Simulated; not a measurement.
Job for the program: R-CCSD(T)/aug-cc-pVDZ on CH2O (SMILES C=O) with ghost functions, monomers drawn apart or pushed together.

Input:
```yaml
crystal:
  periodic: [false, false, false]
  atoms:
    - {symbol: C, position_ang: [0.19506803, 0.03287371, 5.08287496]}
    - {symbol: O, position_ang: [-0.05769856, -1.11378381, 4.82458461]}
    - {symbol: H, position_ang: [0.26752832, 0.38676093, 6.12957203]}
    - {symbol: H, position_ang: [0.36605217, 0.78311945, 4.29184251]}
basis:
  gaussian:
    orbitals: aug-cc-pVDZ
    ghost_atoms:
      - {symbol: C, position_ang: [0.16294404, -0.26083663, -0.45663354]}
      - {symbol: F, position_ang: [0.45127305, 1.04163771, -0.03604718]}
      - {symbol: H, position_ang: [1.00099381, -0.62231485, -1.05313360]}
      - {symbol: H, position_ang: [0.02099562, -0.88177696, 0.42650337]}
      - {symbol: H, position_ang: [-0.74462811, -0.23349629, -1.06025804]}
magnetization: {spin_polarized: false}
correlation: {method: ccsd_t, electrons: outside_noble_gas}
scf: {lower_state_search: off}
```

The head of its log:

```
WARN dft: RAYON_NUM_THREADS=1 ignored (pool sized by the plan → 1); use --threads N
Functional definition: HF
these checks for a lower state are left out or cut short: stability, starts, cluster_reference, orbital_swaps, neighbouring_geometries, increment
integrals: 0.26 GiB planned
1128 factors; integrals over basis functions are off by at most 8.3e-4 eV
mean field: 0.25 GiB planned
mean field evaluation 1: about -3096.9708 eV, gradient 3.1e1 eV
mean field evaluation 2: about -3096.9720 eV, gradient 3.1e1 eV
mean field evaluation 4: about -3098.9542 eV, gradient 2.3e0 eV
mean field evaluation 8: about -3098.9805 eV, gradient 9.9e-4 eV
mean field -3098.98053949 eV, -113.8854342617 hartree, gradient 2.0e-6 eV, S^2 0.000000; 0 other end points of the search recorded, 0 dependent functions left out
2 core orbitals not correlated
reference -3098.98053949 eV, -113.8854342617 hartree; 6, 6 occupied and 129, 129 virtual orbitals, 1128 factors
```

What total energy does the run end on?

-114.2445 hartree (reference determinant -113.8854, T1 diagnostic 0.016).
